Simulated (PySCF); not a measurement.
How good is the calculation?

Molfile (atoms numbered from 1):
```
C3H8S
     RDKit          3D

 12 11  0  0  0  0  0  0  0  0999 V2000
    0.8239    1.0085   -0.2925 C   0  0  0  0  0  0  0  0  0  0  0  0
    0.1557   -0.0888    0.5200 C   0  0  0  0  0  0  0  0  0  0  0  0
   -1.2793   -0.3487    0.0901 C   0  0  0  0  0  0  0  0  0  0  0  0
    1.1518   -1.6262    0.5399 S   0  0  0  0  0  0  0  0  0  0  0  0
    0.2552    1.9498   -0.2160 H   0  0  0  0  0  0  0  0  0  0  0  0
    0.8676    0.7323   -1.3590 H   0  0  0  0  0  0  0  0  0  0  0  0
    1.8514    1.1913    0.0514 H   0  0  0  0  0  0  0  0  0  0  0  0
    0.1623    0.2013    1.5849 H   0  0  0  0  0  0  0  0  0  0  0  0
   -1.3177   -0.6826   -0.9598 H   0  0  0  0  0  0  0  0  0  0  0  0
   -1.7474   -1.1258    0.7104 H   0  0  0  0  0  0  0  0  0  0  0  0
   -1.8809    0.5719    0.1705 H   0  0  0  0  0  0  0  0  0  0  0  0
    1.0728   -1.8656   -0.7887 H   0  0  0  0  0  0  0  0  0  0  0  0
  1  2  1  0
  2  3  1  0
  2  4  1  0
  1  5  1  0
  1  6  1  0
  1  7  1  0
  2  8  1  0
  3  9  1  0
  3 10  1  0
  3 11  1  0
  4 12  1  0
M  END
```

The experiment to reproduce: δ ¹³C C2 29.9; C1/C3 27.4; δ ¹H H8 3.16; H5/H6/H7/H9/H10/H11 1.34 ppm (measured; solution, not stated per compound (mostly CDCl3 or CCl4); Pretsch, Buehlmann, Badertscher, Structure Determination of Organic Compounds, 4th ed. (2009)).

- σ from GIAO-B97-2/pcSseg-2
- PBE0-D3(BJ)/def2-SVP structure
- program: PySCF 2.14.0 with density-fitted response routines
- non-relativistic, single conformer, equivalent nuclei averaged, no solvent model

(1) Set the calculated values beside the experiment.

(2) How far are the unscaled ¹³C shifts from the references?

(3) How far are the unscaled ¹H shifts from the references?

## Answers

(1) 
Reference values: measured (solution, not stated per compound (mostly CDCl3 or CCl4); Pretsch, Buehlmann, Badertscher, Structure Determination of Organic Compounds, 4th ed. (2009)).
| atoms | quantity | reference | computed | computed, scaled |
| --- | --- | --- | --- | --- |
| C2 | δ ¹³C | 29.9 | 40.0 | 36.0 |
| C1/C3 | δ ¹³C | 27.4 | 31.9 | 28.1 |
| H8 | δ ¹H | 3.16 | 2.56 | – |
| H5/H6/H7/H9/H10/H11 | δ ¹H | 1.34 | 1.34 | – |

Computed shifts are σ(ref) − σ with the named reference compound (TMS for H and C) calculated as an isolated molecule at the same level. The measured values may be among those fitted. Scaled to experiment by linear calibration (H and C: mostly CDCl3 data, vs TMS): ¹³C (scatter 2.1 ppm rms). A few per cent of atoms miss by over 2 rms, more outside the fitted compound classes.

(2) Mean signed difference +7.30 ppm, mean absolute 7.30 ppm over 2 comparisons; the largest is +10.1 ppm at C2 (sp3 CH bonded to S).

(3) Mean signed difference -0.30 ppm, mean absolute 0.30 ppm over 2 comparisons; the largest is -0.60 ppm at H8 (hydrogen on an sp3 CH bonded to S).

The B97-2/pcSseg-2 NMR shielding run behind this (12 atoms in its input) took 23 s on one thread of Arm Neoverse V1, with a peak memory of 0.91 GiB. The host was shared with other jobs, which can slow a run.
